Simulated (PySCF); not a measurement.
These 3 structures share the formula C5H4S. The calculation used PySCF, PBE0-D3(BJ)/def2-SVP geometry optimisation, gas phase. Energies are electronic, without zero-point or thermal terms, for one conformer each. No frequencies were run at this level. Point groups hold within 0.08 Å.

Question: Rank from lowest to highest electronic energy at this level (kJ/mol).
A. `[CH:1]#[C:2][CH2:3][CH:4]=[C:5]=[S:6]` with C2–C3–C4–C5 117°
B. `C#CC(C)=C=S`
C. cyclopentadienethione (`S=C1C=CC=C1`)

Answer: C (0.0), B (165.7), A (188.4).

As drawn, the highest has a C≡C bond and cumulated double bonds, which the lowest lacks.

```json
{"SMILES": "S=C1C=CC=C1", "E (Eh)": "-590.44297", "E rel (kJ/mol)": "0.0", "dipole (D)": "2.19", "point group": "C2v", "A, B, C (MHz)": "8350, 2237, 1764"}
{"SMILES": "C#CC(C)=C=S", "E (Eh)": "-590.37986", "E rel (kJ/mol)": "165.7", "dipole (D)": "0.97", "point group": "Cs", "A, B, C (MHz)": "5124, 1709, 1292"}
{"SMILES": "C#CCC=C=S", "E (Eh)": "-590.37120", "E rel (kJ/mol)": "188.4", "dipole (D)": "1.01", "point group": "C1", "A, B, C (MHz)": "11720, 1082, 1043"}
```

Time and hardware: 3 timed runs behind this (PBE0-D3(BJ)/def2-SVP geometry optimisation; inputs of 10 atoms) took 12 to 70 s of wall time each, on one thread of Arm Neoverse V2 (where recorded). Some hosts were shared, so the times are rough.
